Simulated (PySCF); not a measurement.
Isomers of C4H7N, mass 69.058 u with the commonest isotopes. The calculation used PBE0-D3(BJ)/def2-SVP geometry optimisation, gas phase (PySCF). One conformer each, none proved a minimum here; rigid rotors.

Problem. Order these by rotational constant B, smallest first.
A. `[CH2:1]=[C:2]=[CH:3][CH2:4][NH2:5]` with C2–C3–C4–N5 -115°, C3–C4–N5–H 56° and -60°
B. `[CH2:1]=[CH:2][C@H:3]1[CH2:4][NH:5]1` with C1–C2–C3–C4 -74°
C. `[H]/[N:5]=[CH:4]\[CH2:3][CH:2]=[CH2:1]` with C1–C2–C3–C4 114°, C2–C3–C4–N5 120°
D. `[CH:1]#[C:2][CH2:3][CH2:4][NH2:5]` with C2–C3–C4–N5 64°, C3–C4–N5–H -178° and -61°

Solution. A (2321 MHz), C (2396 MHz), D (3245 MHz), B (3827 MHz).

Problem. Order these by rotational constant A, largest first.
A. `[CH:1]#[C:2][CH2:3][CH2:4][NH2:5]` with C2–C3–C4–N5 64°, C3–C4–N5–H -178° and -61°
B. `[CH2:1]=[CH:2][C@H:3]1[CH2:4][NH:5]1` with C1–C2–C3–C4 -74°
C. `[H]/[N:5]=[CH:4]\[CH2:3][CH:2]=[CH2:1]` with C1–C2–C3–C4 114°, C2–C3–C4–N5 120°
D. `[CH2:1]=[C:2]=[CH:3][CH2:4][NH2:5]` with C2–C3–C4–N5 -115°, C3–C4–N5–H 56° and -60°

Solution. C (20219 MHz), D (18103 MHz), B (12068 MHz), A (10579 MHz).

Problem. Order these by dipole moment, largest first.
A. `[CH2:1]=[CH:2][C@H:3]1[CH2:4][NH:5]1` with C1–C2–C3–C4 -74°
B. `[H]/[N:5]=[CH:4]\[CH2:3][CH:2]=[CH2:1]` with C1–C2–C3–C4 114°, C2–C3–C4–N5 120°
C. `[CH2:1]=[C:2]=[CH:3][CH2:4][NH2:5]` with C2–C3–C4–N5 -115°, C3–C4–N5–H 56° and -60°
D. `[CH:1]#[C:2][CH2:3][CH2:4][NH2:5]` with C2–C3–C4–N5 64°, C3–C4–N5–H -178° and -61°

Solution. B (2.26 D), A (1.51 D), D (1.23 D), C (1.06 D).

| SMILES | point group | Ia (u·Å²) | Ib (u·Å²) | Ic (u·Å²) | κ | μa (D) | μb (D) | μc (D) |
| --- | --- | --- | --- | --- | --- | --- | --- | --- |
| C=C[C@H]1CN1 | C1 | 41.88 | 132.05 | 144.03 | -0.93 | 0.89 | 0.53 | 1.10 |
| [H]/N=C\CC=C | C1 | 25.00 | 210.91 | 212.74 | -1.00 | 1.89 | 1.23 | 0.14 |
| C#CCCN | C1 | 47.77 | 155.73 | 187.81 | -0.86 | 0.48 | 0.11 | 1.13 |
| C=C=CCN | C1 | 27.92 | 217.72 | 223.03 | -0.99 | 0.50 | 0.11 | 0.92 |

Run times: 4 timed runs behind this (PBE0-D3(BJ)/def2-SVP geometry optimisation; inputs of 12 atoms) took 16 to 37 s of wall time each, on one thread of Intel Xeon Platinum 8488C (where recorded). Some hosts were shared with other jobs.
